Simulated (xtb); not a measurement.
C4H3O, quartet, at a GFN2-xTB geometry of the parent state (a state made from the parent by changing its charge; the spin is typed, not shown lowest); GFN0-xTB (xtb 6.7.1).

xtb was given this input:
```
$ xtb mol.xyz --gfn 0 --chrg 0 --uhf 3 --json

# file mol.xyz
8

O     -0.00434124     0.04793050     1.16904018
C      0.01699507     1.22054995     0.39478422
C     -0.01760528    -1.04457952     0.36698234
C      0.01553600     0.75294446    -0.91996930
C     -0.00610386    -0.66403323    -0.93846348
H     -0.03459745    -2.01935969     0.83917224
H      0.02893664     1.37399554    -1.81376634
H     -0.01254091    -1.32736979    -1.79773000
```

Output, abridged:

```
   ID    Z sym.   atoms
    1    8 O      1
    2    6 C      2-5
    3    1 H      6-8

           -------------------------------------------------
          |                Calculation Setup                |
           -------------------------------------------------

           -------------------------------------------------
          |                 G F N 0 - x T B                 |
           -------------------------------------------------

          ...................................................
          :                      SETUP                      :
          :.................................................:
          :  # basis functions                  26          :
          :  # atomic orbitals                  26          :
          :  # shells                           16          :
          :  # electrons                        25          :
          :  electronic temp.          300.0000000     K    :
          :  accuracy                    1.0000000          :
          :  -> integral cutoff          0.2500000E+02      :
          :  -> integral neglect         0.1000000E-07      :
          ...................................................

         :::::::::::::::::::::::::::::::::::::::::::::::::::::
         ::                     SUMMARY                     ::
         :::::::::::::::::::::::::::::::::::::::::::::::::::::
         :: total energy             -13.072714332353 Eh    ::
         :: gradient norm              0.155293904927 Eh/a0 ::
         :: HOMO-LUMO gap              1.330848392589 eV    ::
         ::.................................................::
         :: H0 energy                -13.203384361148 Eh    ::
         :: repulsion energy           0.172323600702 Eh    ::
         :: electrostat energy        -0.015208738767 Eh    ::
         :: -> Gsolv                   0.000000000000 Eh    ::
         ::    -> Gsasa                0.000000000000 Eh    ::
         ::    -> Gshift               0.000000000000 Eh    ::
         :: dispersion energy         -0.001895703267 Eh    ::
         :: short-range corr.         -0.024549129874 Eh    ::
         :: add. restraining           0.000000000000 Eh    ::
         :: total charge              -0.000000000000 e     ::
         :::::::::::::::::::::::::::::::::::::::::::::::::::::

           -------------------------------------------------
          |                Property Printout                |
           -------------------------------------------------

    * Orbital Energies and Occupations

         #    Occupation            Energy/Eh            Energy/eV
      -------------------------------------------------------------
         1        2.0000           -0.6867997             -18.6888
         2        2.0000           -0.6349699             -17.2784
         3        2.0000           -0.6237723             -16.9737
         4        2.0000           -0.5890027             -16.0276
         5        2.0000           -0.5798207             -15.7777
         6        2.0000           -0.5577886             -15.1782
         7        2.0000           -0.5085857             -13.8393
         8        2.0000           -0.5059014             -13.7663
         9        2.0000           -0.4987576             -13.5719
        10        2.0000           -0.4534028             -12.3377
        11        2.0000           -0.4283485             -11.6560
        12        1.0000           -0.4089415             -11.1279
        13        1.0000           -0.4084410             -11.1142
        14        1.0000           -0.2517021              -6.8492 (HOMO)
        15                         -0.2027943              -5.5183 (LUMO)
        16                         -0.1208940              -3.2897
        17                         -0.1159417              -3.1549
        18                         -0.1011911              -2.7535
        19                         -0.0746158              -2.0304
        20                          0.0460802               1.2539
        21                          0.1332052               3.6247
        22                          0.1945782               5.2947
        23                          0.2419836               6.5847
        24                          0.3125858               8.5059
        25                          0.3987284              10.8500
        26                          0.6386580              17.3788
      -------------------------------------------------------------
                  HL-Gap            0.0489078 Eh            1.3308 eV
             Fermi-level            0.0000000 Eh            0.0000 eV

     #   Z          covCN         q      C6AA      α(0)
     1   8 O        1.730    -0.265    18.246     5.780
     2   6 C        1.958     0.063    29.991     8.834
     3   6 C        2.966     0.118    26.759     8.458
     4   6 C        3.029    -0.046    30.640     9.052
     5   6 C        2.947    -0.156    33.739     9.497
     6   1 H        0.925     0.075     2.028     2.227
     7   1 H        0.925     0.096     1.820     2.109
     8   1 H        0.925     0.114     1.663     2.016

 Mol. C6AA /au·bohr⁶  :        916.194962
 Mol. C8AA /au·bohr⁸  :      22900.134753
 Mol. α(0) /au        :         47.973050

Wiberg/Mayer (AO) data.
largest (>0.10) Wiberg bond orders for each atom

 ---------------------------------------------------------------------------
     #   Z sym  total        # sym  WBO       # sym  WBO       # sym  WBO
 ---------------------------------------------------------------------------
     1   8 O    2.332 --     3 C    1.102     2 C    1.082
     2   6 C    2.569 --     4 C    1.123     1 O    1.082     5 C    0.181
                             3 C    0.155
     3   6 C    3.603 --     5 C    1.207     1 O    1.102     6 H    0.965
                             4 C    0.167     2 C    0.155
     4   6 C    3.887 --     5 C    1.551     2 C    1.123     7 H    0.968
                             3 C    0.167
     5   6 C    3.945 --     4 C    1.551     3 C    1.207     8 H    0.966
                             2 C    0.181
     6   1 H    0.997 --     3 C    0.965
     7   1 H    0.990 --     4 C    0.968
     8   1 H    0.985 --     5 C    0.966
 ---------------------------------------------------------------------------

Topologies differ in total number of bonds
Writing topology from bond orders to xtbtopo.mol

 dipole moment from electron density (au)
     X       Y       Z
  -0.0087  -0.6013  -0.1109  total (Debye):    1.554

           -------------------------------------------------
          | TOTAL ENERGY              -13.072714332353 Eh   |
          | GRADIENT NORM               0.155293904927 Eh/α |
          | HOMO-LUMO GAP               1.330848392589 eV   |
           -------------------------------------------------

normal termination of xtb
```
